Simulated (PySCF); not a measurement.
Level of theory: PBE-D3(BJ)/def2-TZVP // B3LYP-D3(BJ)/def2-TZVP in PySCF. Isolated molecules, 0 K electronic values unless said otherwise. 

Reference species (SMILES): `C1[C@H]2C[C@@H]12` (neutral, multiplicity 1).

```yaml
LUMO: 0.96 eV
HOMO: -5.81 eV
```

Changed species: `C=CC=C`.

Task: Predict the effect on the LUMO and HOMO.

Result: the LUMO decreases by 2.78 eV, to -1.82 eV; the HOMO falls by 0.03 eV, to -5.84 eV.
